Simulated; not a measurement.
input.yaml

```yaml
crystal:
  periodic: [false, false, false]
  atoms:
    - { symbol: O, position_ang: [-1.271673, 0.063381, -1.148227] }
    - { symbol: C, position_ang: [-0.207086, 0.50782, -0.628523] }
    - { symbol: Si, position_ang: [0.710929, -0.339898, 0.898258] }
    - { symbol: H, position_ang: [-2.095482, -0.275569, -1.527579] }
    - { symbol: H, position_ang: [0.179692, 1.424761, -1.099887] }
    - { symbol: H, position_ang: [0.655759, 0.742226, 1.9271] }
    - { symbol: H, position_ang: [2.087542, -0.553107, 0.361262] }
    - { symbol: H, position_ang: [-0.05969, -1.569614, 1.217585] }
total_charge: 1
basis:
  gaussian: { orbitals: "6-31G" }
hamiltonian:
  xc: b3lyp
  dispersion: d4
phonons: {}
```

Run as:

```bash
$ dft run input.yaml --threads 1 --pin off --max-ram 2048MiB --backend cpu --events-out ev --progress --plain --runs-dir out
```

Hardware: 1 thread of Arm Neoverse V2, with other jobs on the host.

Problem. Roughly how long does this run take, and how much memory?

Solution. 42 s, with a peak of 0.092 GiB, for 0 ionic steps.
